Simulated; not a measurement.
adamantane-like cage (HSn)3(YSn)O6: computed trends

13 gas-phase species were relaxed and their properties computed with B3LYP-D3(BJ)/def2-SVP. The same level gave the geometry. B3LYP has the VWN-RPA correlation part, as in Gaussian.

Orbital energies are measured against the vacuum level. In the def2 sets, heavy atoms carry core potentials.

A: adamantane-like cage (HSn)3(Sn)O6, radical (13 atoms, charge 0, multiplicity 2)
B: adamantane-like cage (HSn)3(methylSn)O6 (17 atoms, charge 0, multiplicity 1)
C: adamantane-like cage (HSn)3(isopropylSn)O6 (23 atoms, charge 0, multiplicity 1)
D: adamantane-like cage (HSn)3(n-butylSn)O6 (26 atoms, charge 0, multiplicity 1)
E: adamantane-like cage (HSn)3(tert-butylSn)O6 (26 atoms, charge 0, multiplicity 1)
F: adamantane-like cage (HSn)3(vinylSn)O6 (18 atoms, charge 0, multiplicity 1)
G: adamantane-like cage (HSn)3(allylSn)O6 (21 atoms, charge 0, multiplicity 1)
H: adamantane-like cage (HSn)3(benzylSn)O6 (27 atoms, charge 0, multiplicity 1)
I: adamantane-like cage (HSn)3(phenylSn)O6 (24 atoms, charge 0, multiplicity 1)
J: adamantane-like cage (HSn)3(trifluoromethylSn)O6 (17 atoms, charge 0, multiplicity 1)
K: adamantane-like cage (HSn)3(2,2,2-trifluoroethylSn)O6 (20 atoms, charge 0, multiplicity 1)
L: adamantane-like cage (HSn)3(cyclopentylSn)O6 (27 atoms, charge 0, multiplicity 1)
M: adamantane-like cage (HSn)3(but-3-enylSn)O6 (24 atoms, charge 0, multiplicity 1)

| species | HOMO (eV) | LUMO (eV) | HOMO–LUMO gap (eV) | dipole moment (D) |
|---|---|---|---|---|
| A | – | – | – | 0.13 |
| B | -7.70 | -1.98 | 5.72 | 1.48 |
| C | -7.57 | -1.94 | 5.63 | 2.12 |
| D | -7.64 | -1.94 | 5.70 | – |
| E | -7.43 | -1.94 | 5.49 | 2.26 |
| F | -7.73 | -2.01 | 5.71 | 1.45 |
| G | -7.08 | -2.05 | 5.03 | – |
| H | -6.71 | -2.05 | 4.66 | – |
| I | -7.45 | -1.99 | 5.46 | 2.00 |
| J | -8.06 | -2.46 | 5.60 | 2.04 |
| K | -7.93 | -2.23 | 5.70 | 1.72 |
| L | -7.62 | -1.92 | 5.70 | – |
| M | -7.35 | -1.99 | 5.36 | – |

The HOMO runs from -8.06 eV (J) to -6.71 eV (H), a spread of 1.35 eV. The LUMO runs from -2.46 eV (J) to -1.92 eV (L), a spread of 0.54 eV. The HOMO–LUMO gap runs from 4.66 eV (H) to 5.72 eV (B), a spread of 1.06 eV. The dipole moment runs from 0.13 D (A) to 2.26 D (E), a spread of 2.13 D.

PBE-D3(BJ)/def2-SVP // B3LYP-D3(BJ)/def2-SVP minus the first level at the same geometries, species by species (eV):

```json
[
 {"species": "A", "HOMO–LUMO gap": "–"},
 {"species": "B", "HOMO–LUMO gap": "-1.96"},
 {"species": "C", "HOMO–LUMO gap": "-1.90"},
 {"species": "D", "HOMO–LUMO gap": "-1.96"},
 {"species": "E", "HOMO–LUMO gap": "-1.78"},
 {"species": "F", "HOMO–LUMO gap": "-1.96"},
 {"species": "G", "HOMO–LUMO gap": "-1.45"},
 {"species": "H", "HOMO–LUMO gap": "-1.31"},
 {"species": "I", "HOMO–LUMO gap": "-1.72"},
 {"species": "J", "HOMO–LUMO gap": "-1.94"},
 {"species": "K", "HOMO–LUMO gap": "-1.96"},
 {"species": "L", "HOMO–LUMO gap": "-1.96"},
 {"species": "M", "HOMO–LUMO gap": "-1.63"}
]
```

The mean shift of the HOMO–LUMO gap is -1.79 eV.

Derived quantity: electronic energy of homolysis of the metal–ligand bond (relaxed doublet parts, no counterpoise, zero-point or spin–orbit term), in kcal/mol. Level 1: B3LYP-D3(BJ)/def2-SVP. Level 2: CAM-B3LYP-D3(BJ)/def2-SVP // B3LYP-D3(BJ)/def2-SVP. Level 3: PBE-D3(BJ)/def2-SVP // B3LYP-D3(BJ)/def2-SVP.

```csv
case,level 1,level 2,level 3
allyl,51.9,54.5,52.1
benzyl,56.1,58.9,55.6
trifluoromethyl,58.9,61.6,59.4
tert-butyl,60.9,62.6,60.0
cyclopentyl,62.0,64.2,61.3
isopropyl,63.1,65.1,62.6
n-butyl,66.7,69.1,66.7
but-3-enyl,67.0,69.5,67.0
"2,2,2-trifluoroethyl",68.4,71.4,68.5
methyl,70.3,73.2,71.3
vinyl,75.5,78.4,74.9
phenyl,77.6,80.4,76.1
```

At level 1 the values run from 51.9 to 77.6 kcal/mol. Level 2 differs from level 1 by 2.5 kcal/mol on average, and both put the cases in the same order. In def2-SVP the basis set superposition error makes bonds too strong.

Limits: lone species in the gas phase, one start for each with no search for lower structures at the DFT level, no frequency check at the DFT level, no zero-point, thermal or spin–orbit terms unless named.

Codes: unnamed code.
